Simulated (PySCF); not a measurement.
# How the functional moves excitation energies

Species: trans-2-butenoic acid, C₄H₆O₂.
Atom-mapped SMILES: `[CH3:1]/[CH:2]=[CH:3]/[C:4](=[O:5])[OH:6]` (hydrogens: H7, H8, H9 on C1; H10 on C2; H11 on C3; H12 on O6)

Linear-response calculations in the def2-SVPD basis (PySCF; singlets by full response, triplets Tamm–Dancoff, core orbitals frozen in the response; HF means time-dependent Hartree–Fock). 'Strongest' is the level of largest summed f among the singlets computed (10 roots, of which the last may lack a degenerate partner); it can jump between rows when another state enters that window. S1 is the lowest singlet of each run and needn't be the same state throughout; f(S1) is that of one state. Geometry: PBE0-D3(BJ)/def2-SVP, one conformer, isolated molecule.

| functional | kind | S1 (eV) | f(S1) | strongest (eV) | T1 (eV) | HOMO (eV) | gap (eV) | ionisation energy, ΔSCF (eV) |
| --- | --- | --- | --- | --- | --- | --- | --- | --- |
| LDA | LDA | 4.25 | 0.000 | 5.83 | 3.94 | -6.64 | 4.09 | 10.24 |
| PBE | GGA | 4.26 | 0.000 | 5.88 | 3.83 | -6.44 | 4.12 | 9.99 |
| PBE0 | global hybrid, 25% exact exchange | 4.94 | 0.000 | 6.26 | 3.78 | -8.01 | 6.66 | 10.08 |
| BHandHLYP | global hybrid, 50% exact exchange | 5.49 | 0.000 | 6.48 | 3.76 | -9.01 | 8.76 | 10.02 |
| CAM-B3LYP | range-separated hybrid | 5.21 | 0.000 | 6.34 | 3.82 | -9.32 | 9.10 | 10.20 |
| wB97X-D | range-separated hybrid | 5.19 | 0.000 | 6.36 | 3.91 | -9.84 | 10.28 | 10.15 |
| LC-wPBE | range-separated hybrid | 5.36 | 0.000 | 6.53 | 3.73 | -10.67 | 11.61 | 10.26 |
| HF | Hartree–Fock | 6.33 | 0.000 | 6.80 | 3.40 | -10.49 | 12.86 | not settled |

**Question.** What does B3LYP (global hybrid, 20% exact exchange) give?

**Answer.** S1 (eV) 4.84, f(S1) 0.000, strongest (eV) 6.16, T1 (eV) 3.84, HOMO (eV) -7.80, gap (eV) 6.21, ionisation energy, ΔSCF (eV) 10.13. S1 runs from 4.25 eV (LDA) to 6.33 eV (HF), a spread of 2.08 eV, while the orbital gap spreads over 8.8 eV. Along PBE (0%), B3LYP (20%), PBE0 (25%), BHandHLYP (50%), HF (100%) S1 rises with the share of exact exchange. −ε(HOMO) comes closest to its own ΔSCF ionisation energy with wB97X-D (-0.31 eV) and misses most with LDA (-3.60 eV). 'Not settled' means that the ion's SCF failed to converge or may have ended in another state than the lowest.

Cost: 9 timed runs behind this (inputs of 12 atoms) took 11 s to 1.8 min of wall time each (median 77 s), on one thread of Arm Neoverse V1 or Intel Xeon Platinum 8488C (where recorded). Of these: TDDFT HF/def2-SVPD, 11 s; TDDFT BHandHLYP/def2-SVPD, 61 s; TDDFT wB97X-D/def2-SVPD, 76 s; TDDFT B3LYP/def2-SVPD, 89 s; TDDFT PBE/def2-SVPD, 91 s; TDDFT LC-wPBE/def2-SVPD, 1.8 min. The times give a sense of scale, and aren't a controlled comparison. Some hosts were shared with other jobs.
